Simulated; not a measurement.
Reaction (substitution at a C–N bond): `CNC(N)O` + H₂S → `CNC(O)S` + NH₃

Calculated with an electronic-structure code (gas phase, PBE0-D4/def2-TZVP geometries, no zero-point term in ΔE). CCSD(T)/CBS is the MP2 limit (def2-TZVPP, def2-QZVPP) plus CCSD(T) − MP2 in def2-TZVPP, frozen cores. This one scheme is used for every species. DFT in def2-TZVPP. Each species was taken in one conformer, which may not be the lowest.

CCSD(T)/CBS gives +9.7 kJ/mol.

Problem. Another level gave +10.3 kJ/mol. Which?
A. HF/def2-TZVPP
B. PBE-D4/def2-TZVPP
C. ωB97X-V/def2-TZVPP
D. r2SCAN/def2-TZVPP

Solution. D. r2SCAN 10.3, ωB97X-V 14.8, PBE-D4 4.5, HF/def2-TZVPP 26.2 kJ/mol.

Largest T1 diagnostic among the species: 0.011.

In def2-TZVPP, CCSD(T) changes the Hartree–Fock value by −11.6 kJ/mol (the triples alone add −3.2 kJ/mol) and MP2 changes it by −16.4 kJ/mol. The D4 term adds −3.3 kJ/mol with B3LYP and −1.8 kJ/mol with PBE0; it sums over pairs of atoms, weighted by their polarisabilities, and B3LYP, whose exchange is more repulsive, gets the larger term. From PBE to PBE0 (25 % exact exchange), in def2-TZVPP and without D4, ΔE moves by +5.0 kJ/mol.

B3LYP here is the variant with VWN-RPA as its local correlation; programs differ in this.

CCSD(T)/CBS has its own doubt, a few kJ/mol and more with outer-core shells, so smaller differences from it don't rank the levels.

Wall-clock times of runs on species here (3 to 13 atoms): PBE0-D4/def2-TZVPP single point (4 runs), 0.25 to 2.9 s each; CCSD(T)/def2-TZVPP single point (4 runs), 0.3 s to 2.5 min each. They ran on 2 to 4 threads of various AMD EPYC, Arm Neoverse and Intel Xeon processors (where recorded). Some hosts were shared, so the times are rough. The program was a development build.
